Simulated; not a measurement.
The pair A = CH4 (SMILES C) (first 5 atoms), B = C2H4 (SMILES C=C); geometry from B3LYP-D3(BJ)/def2-TZVP.
(charge 0, multiplicity 1):
```xyz
11

C      0.01115    -0.01387    -0.44917
H      0.57466     0.14077     0.46941
H      0.58797     0.34761    -1.29958
H     -0.19266    -1.07662    -0.57515
H     -0.93059     0.53087    -0.39221
C     -0.52129     0.01904     3.25568
C      0.50442     0.00435     4.09371
H     -0.91166    -0.89048     2.81571
H     -1.01205     0.94192     2.97136
H      0.89533     0.91473     4.53195
H      0.99576    -0.91882     4.37653
```

Frozen-core correlation. MP2 and its Hartree–Fock in aug-cc-pVTZ are density fitted.

The values were computed with an electronic-structure code.

The counterpoise-corrected interaction energy is E(AB) − E(A in the pair's basis) − E(B in the pair's basis). Total energies (hartree):

| level | AB | A in the pair's basis | B in the pair's basis |
|---|---|---|---|
| HF/aug-cc-pVDZ | -118.2427731 | -40.1997322 | -78.0438206 |
| MP2/aug-cc-pVDZ | -118.6970756 | -40.3678541 | -78.3284967 |
| HF/aug-cc-pVTZ | -118.2776997 | -40.2135875 | -78.0649062 |
| MP2/aug-cc-pVTZ | -118.8198951 | -40.4144888 | -78.4045331 |
| CCSD(T)/aug-cc-pVDZ | -118.7650873 | -40.3956945 | -78.3687183 |

Problem. Work out the counterpoise-corrected interaction energy at the basis-set limit: extrapolate the MP2 correlation part as X⁻³, take Hartree–Fock from the larger set, and add the CCSD(T) − MP2 difference of aug-cc-pVDZ.

Solution. 
1. Differences (1 hartree = 627.509 kcal/mol): HF/aug-cc-pVDZ 0.489; MP2/aug-cc-pVDZ -0.455; HF/aug-cc-pVTZ 0.498; MP2/aug-cc-pVTZ -0.548; CCSD(T)/aug-cc-pVDZ -0.423.
2. Correlation parts, MP2 less HF: -0.944 in aug-cc-pVDZ (X = 2), -1.046 in aug-cc-pVTZ (X = 3).
3. Limit (3³·(-1.046) − 2³·(-0.944))/(3³ − 2³) = -1.089; with HF/aug-cc-pVTZ it gives -0.591.
4. CCSD(T) less MP2 in aug-cc-pVDZ: 0.032.
Result: -0.56 kcal/mol, against -0.45 at MP2/aug-cc-pVDZ. It is an estimate of this method's limit, not of the exact value.
